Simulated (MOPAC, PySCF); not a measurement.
Free donor molecules (Lewis bases that can bind to B(CH3)3), each computed alone, without the borane. Gas-phase values, no solvent. One relaxed conformer stands for each flexible species; it need not be the lowest. Strings in code marks are SMILES.

Quantity: vertical ionisation energy (energy after one electron is removed minus that of the parent at the parent's geometry), in eV.

Level 1: M06-2X/def2-TZVP // B3LYP-D3(BJ)/def2-SVP (PySCF)
Level 2: PBE-D3(BJ)/def2-TZVP // B3LYP-D3(BJ)/def2-SVP (PySCF)
Level 3: PBE/6-31G* // B3LYP-D3(BJ)/def2-SVP (PySCF)
Level 4: minus the HOMO energy of PM3 // B3LYP-D3(BJ)/def2-SVP (MOPAC)

| species | level 2 | level 3 | level 4 |
|---|---|---|---|
| `C#N` | 13.73 | 13.62 | 12.60 |
| `CC#N` | 12.08 | 11.96 | 12.37 |
| `O` | 12.67 | 12.33 | 12.33 |
| `N` | 10.98 | 10.72 | 9.92 |
| `CN(C)C` | 8.14 | 7.97 | 8.99 |
| `COC` | 9.71 | 9.53 | 10.66 |
| `CO` | 10.63 | 10.40 | 11.15 |
| `CSC` | 8.50 | 8.48 | 8.91 |
| `S` | 10.34 | 10.32 | 9.65 |

Problem. What does level 1 give for each, and how far do the other levels lie from it on average?

Solution. 
- `C#N`: 13.65
- `CC#N`: 12.36
- `O`: 12.69
- `N`: 11.00
- `CN(C)C`: 8.43
- `COC`: 10.15
- `CO`: 11.05
- `CSC`: 8.75
- `S`: 10.41
Mean absolute difference from level 1, which has limits of its own, over these rows (drawn at random from the members that have all these levels): level 2 0.209 eV, level 3 0.352 eV, level 4 0.51 eV.
